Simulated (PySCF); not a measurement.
Several species in one continuum solvent.

Computed with PySCF at wB97X-D/pcSseg-2, non-relativistic, each on one gas-phase PBE0-D3(BJ)/def2-TZVP geometry that isn't relaxed in the solvent. The solvent is an IEF-PCM continuum (Bondi radii, 1.10 Å for H, scaled by 1.2). The model holds no explicit solvent molecules, cavitation or dispersion.

Question: Order them by E(solvent) − E(gas) in chloroform (ε = 4.711), most negative first (kcal/mol).
A. `[NH2:1][C:2](=[O:3])[CH2:4][OH:5]` with H–N1–C2–O3 179° and 1°, N1–C2–C4–O5 -179°, C2–C4–O5–H -1°
B. `[BH3-]C#[O+]`
C. maleimide (`C1C(NC(=O)C=1)=O`)
D. `[CH3:1][NH:2][C:3](=[O:4])[C:5]([F:6])([F:7])[F:8]` with C1–N2–C3–O4 0° (CF3C(O)NHCH3)

Answer: A (-8.0), C (-7.0), D (-5.3), B (-1.3).

```
         SMILES  charge  ΔE (kcal/mol)  polarisation term (kcal/mol)  HOMO shift (eV)  dipole gas (D)  dipole solvent (D)  atoms
       NC(=O)CO       0           -8.0                          -9.1            +0.01            4.52                5.48     10
 O=C1C=CC(=O)N1       0           -7.0                          -7.8            +0.01            1.68                1.98     10
CNC(=O)C(F)(F)F       0           -5.3                          -6.2            +0.18            4.29                5.20     12
   [BH3-]C#[O+]       0           -1.3                          -1.5            +0.03            1.48                1.82      6
```

The polarisation term is half the interaction of the solute with the induced surface charges.

wB97X-D is run here without its empirical dispersion term; that term would change no orbital, density or response property at a fixed geometry.

Timing: 8 timed runs behind this (wB97X-D/pcSseg-2 NMR shielding; inputs of 6 to 12 atoms) took 9.9 to 61 s of wall time each (median 26 s), on 1 to 2 threads of various Arm Neoverse and Intel Xeon processors. The hosts were shared, so the times are rough.
